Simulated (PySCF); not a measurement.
acetaldehyde (C2H4O), SMILES CC=O. Atoms are numbered in the order given.

```xyz
7

C     -0.1484    -1.1650     0.0000
C      0.3962     0.2330     0.0000
O     -0.2758     1.2309     0.0000
H      0.2253    -1.7012    -0.8773
H      0.2253    -1.7012     0.8773
H     -1.2366    -1.1579     0.0000
H      1.5054     0.3051     0.0000
```
Charge 0, spin multiplicity 1.

Geometry optimised at B3LYP-D3(BJ)/def2-TZVP.

Computed with HF/def2-TZVPD run with PySCF.

Atomic charges (e):

```tsv
atom	meta-Löwdin	IAO
C1	…	-0.43
C2	…	0.36
O3	-0.46	-0.47
H4	0.12	0.15
H5	0.12	0.15
H6	0.12	0.15
H7	…	0.09
```

**Question.** What belongs in the gaps? (The exact figures need the calculation; the answer reports its results.)

**Answer.** 
- C1, meta-Löwdin: -0.33
- C2, meta-Löwdin: 0.38
- H7, meta-Löwdin: 0.06
